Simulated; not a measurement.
TePb (rock salt, space group No. 225), the unnamed program at the LDA level (PAW), all energies at zero smearing, with the estimated change up to a 700 eV cutoff added, with one set of potentials and settings (totals compare only within such a set). Cell of 2 atoms (1 Te, 1 Pb): -18430.271 eV.

```tsv
element	reference phase	E (eV/atom)
Te	P3_121, 3 atoms in the cell	-6827.2001
Pb	Fm-3m, 1 atoms in the cell	-11602.3592
```

Formation energy per atom, worked out: (-18430.271 − 1×(-6827.2001) − 1×(-11602.3592))/2 = -0.356 eV/atom (-34 kJ per mol of atoms), at 0 K, without zero-point energy or fitted corrections.

Measured, for comparison: ΔH_f (eV/atom) -0.37 [room temperature; 298 K; as given in CRC Handbook of Chemistry and Physics, Standard Thermodynamic Properties of Chemical Substances] against -0.36. The calculation is for a static lattice.

The LDA relaxation kept the symmetry of its start; of distortions, only those at the zone centre were tested. The references are the lowest solids computed at this level, not always the standard phases. Spin–orbit coupling is left out wherever it is not named.

Potentials: the later of the program's two PAW sets.
